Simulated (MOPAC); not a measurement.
# C3H8N (SMILES [CH2]N(C)C): MNDO

What is the adiabatic ionisation energy of C3H8N at MNDO? 

Program for the calculation: MOPAC 23.2.5.

18 further runs of the same task are left out: 18 set aside as unsound or not needed.

### 1 Starting point

The species is C3H8N (12 atoms), meant as a doublet with charge 0. SMILES: `[CH2]N(C)C`. All atoms were displaced at random from a relaxed shape. The run starts from this shape.

Bond lengths: C1–N2 1.382 Å, N2–C3 1.424 Å, N2–C4 1.440 Å, C1–H5 1.080 Å, C1–H6 1.068 Å, C3–H7 1.106 Å, C3–H8 1.091 Å, C3–H9 1.088 Å, C4–H10 1.114 Å, C4–H11 1.074 Å, C4–H12 1.083 Å. Some angles: C1–N2–C3 117.8°, C1–N2–C4 117.0°, C3–N2–C4 116.4°, N2–C1–H5 116.6°, N2–C1–H6 116.9°, N2–C3–H7 111.6°, N2–C3–H8 110.9°, N2–C3–H9 109.6°, N2–C4–H10 110.2°, N2–C4–H11 111.1°.

### 2 A geometry optimisation at MNDO

Input file mol.mop:

```
MNDO GNORM=0.01 EF UHF CYCLES=300 MULLIK PRECISE CHARGE=0 DISP AUX(PRECISION=9) THREADS=1
C3H8N
[CH2]N(C)C
C     -0.260294 1     1.452676 1    -0.292455 1
N      0.214865 1     0.177043 1    -0.054863 1
C      0.212295 1    -0.292568 1     1.289127 1
C     -0.020846 1    -0.809077 1    -1.077536 1
H     -0.127683 1     2.174439 1     0.500068 1
H     -0.308692 1     1.768348 1    -1.311632 1
H     -0.800480 1    -0.596732 1     1.612422 1
H      0.564181 1     0.481510 1     1.972956 1
H      0.887771 1    -1.141190 1     1.380100 1
H     -1.072736 1    -1.170926 1    -1.026472 1
H      0.137996 1    -0.395613 1    -2.056376 1
H      0.643520 1    -1.648192 1    -0.910292 1
```

Launch:

```bash
$ mopac mol.mop
```

mol.out:

```text
MOPAC v23.2.5
MNDO CALCULATION RESULTS
[...]
 *  GNORM      - EXIT WHEN GRADIENT NORM DROPS BELOW 0.010
[...]
           Empirical Formula: C3 H8 N  =    12 atoms
      MOLECULAR POINT GROUP   :   Cs
[...]
 CYCLE:     1 TIME:   0.000 TIME LEFT:  2.00D  GRAD.:    87.832 HEAT:  27.70474
[...]
 CYCLE:    45 TIME:   0.000 TIME LEFT:  2.00D  GRAD.:     0.009 HEAT:  21.33767
[...]
     SCF FIELD WAS ACHIEVED
[...]
                              SUM =         21.33767 KCAL/MOL = FINAL HEAT OF FORMATION
          TOTAL ENERGY            =       -703.59941 EV
          ELECTRONIC ENERGY       =      -2436.43605 EV
          CORE-CORE REPULSION     =       1732.83665 EV
          COSMO AREA              =        109.99 SQUARE ANGSTROMS
          COSMO VOLUME            =         95.73 CUBIC ANGSTROMS
          GRADIENT NORM           =          0.00894          =       0.00258 PER ATOM
          IONIZATION POTENTIAL    =          7.916238 EV
          ALPHA SOMO LUMO (EV)    =         -7.916  2.762
          BETA  SOMO LUMO (EV)    =        -10.233  1.965
          NO. OF ALPHA ELECTRONS  =         13
          NO. OF BETA  ELECTRONS  =         12
          MOLECULAR WEIGHT        =         58.1029         POINT GROUP:  Cs
[...]
                             CARTESIAN COORDINATES
   1    C       -0.216385044     1.482867078    -0.301453805
   2    N        0.199751438     0.173604249    -0.057450317
   3    C        0.223853065    -0.294223206     1.330723399
   4    C       -0.025460189    -0.826920342    -1.103740203
   5    H       -0.251005161     2.208994595     0.502690325
   6    H       -0.437930421     1.811691367    -1.310366648
   7    H       -0.793311192    -0.548445103     1.715103852
   8    H        0.657364214     0.484743403     1.997223570
   9    H        0.859601811    -1.204074649     1.421757352
  10    H       -1.087108999    -1.170474187    -1.146938288
  11    H        0.242085731    -0.413775723    -2.102093166
  12    H        0.614974156    -1.721108003    -0.929028351
[...]
              NET ATOMIC CHARGES AND DIPOLE CONTRIBUTIONS
  ATOM NO.   TYPE          CHARGE      No. of ELECS.   s-Pop       p-Pop
    1          C          -0.093195        4.0932     1.25370     2.83950
    2          N          -0.358686        5.3587     1.51017     3.84851
    3          C           0.198646        3.8014     1.21775     2.58360
    4          C           0.198630        3.8014     1.21775     2.58362
    5          H           0.058669        0.9413     0.94133
    6          H           0.058658        0.9413     0.94134
    7          H          -0.026822        1.0268     1.02682
    8          H           0.000635        0.9994     0.99937
    9          H          -0.005181        1.0052     1.00518
   10          H          -0.026811        1.0268     1.02681
   11          H           0.000607        0.9994     0.99939
   12          H          -0.005150        1.0052     1.00515
 DIPOLE           X         Y         Z       TOTAL
 POINT-CHG.    -0.044    -0.605     0.137     0.622
 HYBRID        -0.379    -0.042     0.048     0.384
 SUM           -0.422    -0.647     0.185     0.795
[...]
                    (S**2)  =    0.758150
[...]
 * JOB ENDED NORMALLY *
[...]
```

Wall time 0.2 s (1 thread of Arm Neoverse N1, shared host).

Step by step:

| step | energy from the first frame kept (eV) | largest force (eV/Å) |
| --- | --- | --- |
| 0 | 0.0000 | 1.6040 |
| 2 | -0.1103 | 2.7028 |
| 4 | -0.2315 | 0.9389 |
| 6 | -0.2516 | 0.7133 |
| 8 | -0.2659 | 0.3503 |
| 10 | -0.2706 | 0.2982 |
| 12 | -0.2733 | 0.1943 |
| 14 | -0.2742 | 0.0604 |
| 16 | -0.2744 | 0.0158 |
| 18 | -0.2745 | 0.0169 |
| 20 | -0.2746 | 0.0153 |
| 22 | -0.2747 | 0.0186 |
| 24 | -0.2749 | 0.0220 |
| 26 | -0.2750 | 0.0190 |
| 28 | -0.2752 | 0.0316 |
| 30 | -0.2753 | 0.0211 |
| 32 | -0.2757 | 0.0324 |
| 34 | -0.2760 | 0.0217 |
| 36 | -0.2761 | 0.0033 |
| 38 | -0.2761 | 0.0015 |
| 40 | -0.2761 | 0.0006 |
| 42 | -0.2761 | 0.0005 |
| 44 | -0.2761 | 0.0002 |

After the run. Bond lengths: C1–N2 1.395 Å, N2–C3 1.465 Å, N2–C4 1.465 Å, C1–H5 1.084 Å, C1–H6 1.084 Å, C3–H7 1.117 Å, C3–H8 1.113 Å, C3–H9 1.114 Å, C4–H10 1.117 Å, C4–H11 1.113 Å, C4–H12 1.114 Å. Some angles: C1–N2–C3 118.0°, C1–N2–C4 118.0°, C3–N2–C4 117.5°, N2–C1–H5 120.6°, N2–C1–H6 120.6°, N2–C3–H7 112.6°, N2–C3–H8 110.5°, N2–C3–H9 110.3°, N2–C4–H10 112.6°, N2–C4–H11 110.5°.

### 3 The singlet cation: a geometry optimisation at MNDO

Input file run.mop:

```
CHARGE=1 CYCLES=300 GNORM=0.05 DISP MNDO AUX(PRECISION=9) THREADS=1
optimise of C3H8N

C -0.216385 1 1.482867 1 -0.301454 1
N 0.199751 1 0.173604 1 -0.057450 1
C 0.223853 1 -0.294223 1 1.330723 1
C -0.025460 1 -0.826920 1 -1.103740 1
H -0.251005 1 2.208995 1 0.502690 1
H -0.437930 1 1.811691 1 -1.310367 1
H -0.793311 1 -0.548445 1 1.715104 1
H 0.657364 1 0.484743 1 1.997224 1
H 0.859602 1 -1.204075 1 1.421757 1
H -1.087109 1 -1.170474 1 -1.146938 1
H 0.242086 1 -0.413776 1 -2.102093 1
H 0.614974 1 -1.721108 1 -0.929028 1
```

Launch:

```bash
$ mopac run.mop
```

run.out:

```text
MOPAC v23.2.5
MNDO CALCULATION RESULTS
[...]
 *  GNORM      - EXIT WHEN GRADIENT NORM DROPS BELOW 0.050
[...]
           Empirical Formula: C3 H8 N  =    12 atoms
      MOLECULAR POINT GROUP   :   Cs
[...]
 CYCLE:     1 TIME:   0.008 TIME LEFT:  2.00D  GRAD.:   173.583 HEAT:  191.6478
[...]
 CYCLE:    50 TIME:   0.000 TIME LEFT:  2.00D  GRAD.:     0.047 HEAT:  182.0716
[...]
     SCF FIELD WAS ACHIEVED
[...]
                              SUM =        182.07158 KCAL/MOL = FINAL HEAT OF FORMATION
          TOTAL ENERGY            =       -696.62933 EV
          ELECTRONIC ENERGY       =      -2426.89368 EV
          CORE-CORE REPULSION     =       1730.26435 EV
          COSMO AREA              =        110.15 SQUARE ANGSTROMS
          COSMO VOLUME            =         95.58 CUBIC ANGSTROMS
          GRADIENT NORM           =          0.04731          =       0.01366 PER ATOM
          IONIZATION POTENTIAL    =         17.639007 EV
          HOMO LUMO ENERGIES (EV) =        -17.639 -6.104
          NO. OF FILLED LEVELS    =         12
          MOLECULAR WEIGHT        =         58.1029         POINT GROUP:  C2v
[...]
                             CARTESIAN COORDINATES
   1    C       -0.041898235     1.484036171    -0.319462201
   2    N        0.016880827     0.196809565    -0.043811305
   3    C        0.176164991    -0.306563330     1.363393967
   4    C       -0.074725029    -0.849415018    -1.118915008
   5    H        0.024382206     2.252460554     0.462499804
   6    H       -0.160277025     1.856491670    -1.345897738
   7    H       -0.711162980    -0.922542066     1.627058966
   8    H        0.256253103     0.541876938     2.075517079
   9    H        1.100446639    -0.921494986     1.423803405
  10    H       -0.959449240    -1.492832953    -0.920155939
  11    H       -0.185185030    -0.375726281    -2.117287892
  12    H        0.853724465    -1.460970554    -1.106263484
[...]
              NET ATOMIC CHARGES AND DIPOLE CONTRIBUTIONS
  ATOM NO.   TYPE          CHARGE      No. of ELECS.   s-Pop       p-Pop
    1          C           0.301861        3.6981     1.27831     2.41982
    2          N          -0.212665        5.2127     1.51507     3.69760
    3          C           0.151158        3.8488     1.24146     2.60738
    4          C           0.151105        3.8489     1.24145     2.60745
    5          H           0.124406        0.8756     0.87559
    6          H           0.124360        0.8756     0.87564
    7          H           0.064508        0.9355     0.93549
    8          H           0.050647        0.9494     0.94935
    9          H           0.064734        0.9353     0.93527
   10          H           0.064583        0.9354     0.93542
   11          H           0.050637        0.9494     0.94936
   12          H           0.064668        0.9353     0.93533
 DIPOLE           X         Y         Z       TOTAL
 POINT-CHG.    -0.076     1.608    -0.344     1.646
 HYBRID        -0.009     0.209    -0.045     0.214
 SUM           -0.085     1.816    -0.388     1.859
[...]
 * JOB ENDED NORMALLY *
[...]
```

It took 0.14 s on 1 thread of Arm Neoverse N1, shared host.

Steps, from the record of the run:

| step | energy from the first frame kept (eV) | largest force (eV/Å) |
| --- | --- | --- |
| 0 | 0.0000 | 5.5816 |
| 2 | -0.2110 | 2.2790 |
| 4 | -0.3206 | 1.1238 |
| 6 | -0.3398 | 0.9381 |
| 8 | -0.3559 | 1.0635 |
| 10 | -0.3795 | 0.6920 |
| 12 | -0.3950 | 0.4282 |
| 14 | -0.3999 | 0.1550 |
| 16 | -0.4010 | 0.0701 |
| 18 | -0.4012 | 0.0286 |
| 20 | -0.4013 | 0.0138 |
| 22 | -0.4014 | 0.0290 |
| 24 | -0.4020 | 0.0361 |
| 26 | -0.4031 | 0.0451 |
| 28 | -0.4050 | 0.0807 |
| 30 | -0.4081 | 0.1859 |
| 32 | -0.4108 | 0.0557 |
| 34 | -0.4121 | 0.0860 |
| 36 | -0.4130 | 0.1625 |
| 38 | -0.4145 | 0.0207 |
| 40 | -0.4150 | 0.0325 |
| 42 | -0.4153 | 0.0198 |
| 44 | -0.4153 | 0.0062 |
| 46 | -0.4153 | 0.0017 |
| 48 | -0.4153 | 0.0015 |
| 49 | -0.4153 | 0.0013 |

After the run. Bond lengths: C1–N2 1.318 Å, N2–C3 1.503 Å, N2–C4 1.503 Å, C1–H5 1.098 Å, C1–H6 1.098 Å, C3–H7 1.112 Å, C3–H8 1.111 Å, C3–H9 1.112 Å, C4–H10 1.112 Å, C4–H11 1.111 Å, C4–H12 1.112 Å. Some angles: C1–N2–C3 121.9°, C1–N2–C4 121.8°, C3–N2–C4 116.3°, N2–C1–H5 122.1°, N2–C1–H6 122.1°, N2–C3–H7 108.8°, N2–C3–H8 110.6°, N2–C3–H9 108.9°, N2–C4–H10 108.9°, N2–C4–H11 110.6°.

### 4 What came out

At MNDO:

| quantity | value |
| --- | --- |
| run 1, MNDO: total energy at the end | -25.85680 Eh |
| run 1, MNDO: dipole moment | 0.79 D |
| run 1, MNDO: HOMO energy (over α and β) | -7.92 eV |
| run 1, MNDO: LUMO energy (over α and β) | 1.97 eV |
| run 1, MNDO: heat of formation | 21.3 kcal/mol |
| run 1, MNDO: ⟨S²⟩ | 0.758 |
| singlet cation: total energy at the end | -25.60066 Eh |
| singlet cation: HOMO energy | -17.64 eV |
| singlet cation: LUMO energy | -6.10 eV |
| singlet cation: HOMO–LUMO gap | 11.54 eV |
| singlet cation: heat of formation | 182.1 kcal/mol |
| adiabatic ionisation energy (to the singlet cation, no zero-point term) | 6.970 eV |

The adiabatic ionisation energy (to the singlet cation, no zero-point term) is 6.97 eV (673 kJ/mol). The optimisation (run 1, MNDO) took 44 steps and changed the energy by -0.276 eV. The optimisation (singlet cation) took 49 steps and changed the energy by -0.415 eV.
